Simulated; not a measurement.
A made-up structure of C3H2S, singlet:

C1  (0.594, 0.329, 0.201)
C2  (0.788, -0.572, -0.903)
S3  (-1.221, -0.676, -0.413)
C4  (-0.555, 0.701, 0.982)
H5  (1.428, -1.105, -1.585)
H6  (-1.034, 1.323, 1.719)
(Å)

It is relaxed with PBE-D4/def2-SVP and then PBE0-D4/def2-TZVP. Atoms count as bonded within 1.22 times the sum of their covalent radii (H–H: 0.88 Å). The end point is not checked to be a true minimum.

Q: Does its bonding change? (Judge from chemistry; the calculation decides.)

A: Computed: No: no bond forms or breaks.

Where it ends: The first stage lowers the energy by 1.39 eV in 9 steps. It ends as C₃H₂S ([CH]1[C]2[CH][S]12):
C1  (0.530, 0.293, 0.179)
C2  (0.651, -0.299, -0.997)
S3  (-1.090, -0.604, -0.369)
C4  (-0.442, 0.415, 1.067)
H5  (1.303, -1.098, -1.315)
H6  (-0.951, 1.293, 1.434)
(Å)

Labels in which every atom is bracketed show which atoms are joined, not bond orders.

For scale, one of the runs: PBE0-D4/def2-TZVP relaxation, 142 basis functions, launched by `dft run in.yaml --threads 2 --pin off --events-out ev --progress --plain --max-ram 4352MiB`. Hardware: 2 CPU threads of an Arm Neoverse V2, shared host. Wall time about 18 s.
